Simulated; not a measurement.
in.yaml

```yaml
crystal:
  periodic: [false, false, false]
  atoms:
    - {symbol: F, position_ang: [0.000000, 0.000000, 0.000000]}
    - {symbol: Se, position_ang: [0.000000, 0.000000, 3.283354]}
basis:
  gaussian: {orbitals: def2-mTZVP}
total_charge: 1
magnetization: {spin_polarized: false}
hamiltonian: {xc: hf}
accuracy: high
output: {orbitals: {seedname: orbitals}}
```

```sh
$ dft run in.yaml --threads 1 --pin off --events-out ev --progress --plain --max-ram 2393MiB
```

How does this run end?

Converged. The input was made wrong on purpose (coordinates in the wrong unit), so the run isn't a sound calculation of what was asked.
```
784 factors; integrals over basis functions are off by at most 5.4e-9 eV
mean field evaluation 1: about -67974.8913 eV, gradient 8.0e1 eV
mean field evaluation 2: about -67974.9030 eV, gradient 8.0e1 eV
mean field evaluation 4: about -67981.6055 eV, gradient 4.4e1 eV
mean field evaluation 8: about -67986.7895 eV, gradient 2.1e1 eV
mean field evaluation 16: about -67987.7040 eV, gradient 5.1e-3 eV
mean field evaluation 32: about -67990.3620 eV, gradient 1.1e-4 eV
mean field evaluation 64: about -67987.9078 eV, gradient 2.3e1 eV
mean field evaluation 96: about -67986.0258 eV, gradient 3.6e0 eV
mean field evaluation 128: about -67990.2508 eV, gradient 7.0e0 eV
mean field evaluation 160: about -67985.0435 eV, gradient 1.1e0 eV
mean field evaluation 192: about -67987.7040 eV, gradient 2.0e-2 eV
mean field -67990.36199747 eV, -2498.5997178844 hartree, gradient 2.4e-8 eV, S^2 0.000000; 4 other end points of the search recorded, 0 dependent functions left out
reference -67990.36199747 eV, -2498.5997178844 hartree; 21, 21 occupied and 34, 34 virtual orbitals, 784 factors
Total energy: -67990.36199747 eV, -2498.5997178844 hartree
```

Run time: the run behind this (2 atoms in its input) took 3.6 s on one thread of Arm Neoverse N1. The host was shared, so the time is rough. The program was a development build.
